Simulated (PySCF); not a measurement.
Gas-phase reaction: SiH4 + C4H8 (1-butene) ⇌ (CH3)3Si + CH3

Method: PySCF energies plus ideal-gas RRHO corrections (1 bar). S°(298 K) at PBE0/def2-TZVP differs from the NASA 1993 table for C4H8 (1-butene) (-15 J/mol/K); whether the harmonic model or the table's entry is off was not settled. † marks an energy on the PBE0/def2-TZVP geometry and frequencies; other levels use their own. MP2 and CCSD(T) freeze the core. 6-31G* has spherical d functions here. Open shells (unrestricted): (CH3)3Si (multiplicity 2), CH3 (multiplicity 2); the rest are closed-shell singlets. B3LYP is the form with VWN-RPA correlation. (CH3)3Si: computed as isolated molecules; such fragments, hydroxides, amides, oligomers or adducts are transient or little studied in the gas. MP2 isn't extrapolated to the basis-set limit; its ΔH°(298 K) is 156.9 kJ in def2-SVP and 136.1 kJ in def2-TZVPP. CCSD(T) isn't extrapolated to the basis-set limit. The harmonic model lacks anharmonicity and excited electronic states, which grow with temperature; levels with a mode under 35 cm⁻¹ are left out. Internal rotation in C4H8 (1-butene), (CH3)3Si is treated as a harmonic vibration of one conformer, which makes the entropy rough.

```tsv
level	ΔE electronic, kJ	ΔH°(298 K), kJ	ΔS°(298 K), J/K	ΔG°(1200 K), kJ
B3LYP/def2-TZVP†	134	138	35	85
CCSD(T)/def2-SVP†	164	168	35	115
HF/6-31G*	73	75	37	17
HF/def2-TZVP†	68	73	35	19
MP2/def2-TZVPP†	131	136	35	82
PBE/def2-SVP	144	149	37	93
PBE0/def2-QZVP†	108	113	35	60
PBE0/def2-TZVP	112	117	35	63
ωB97M-V/def2-TZVP†	140	145	35	91
ωB97X-V/def2-TZVP†	140	145	35	91
```
ΔH° is lowest at HF/def2-TZVP† and highest at CCSD(T)/def2-SVP†. No reference value is set beside these.
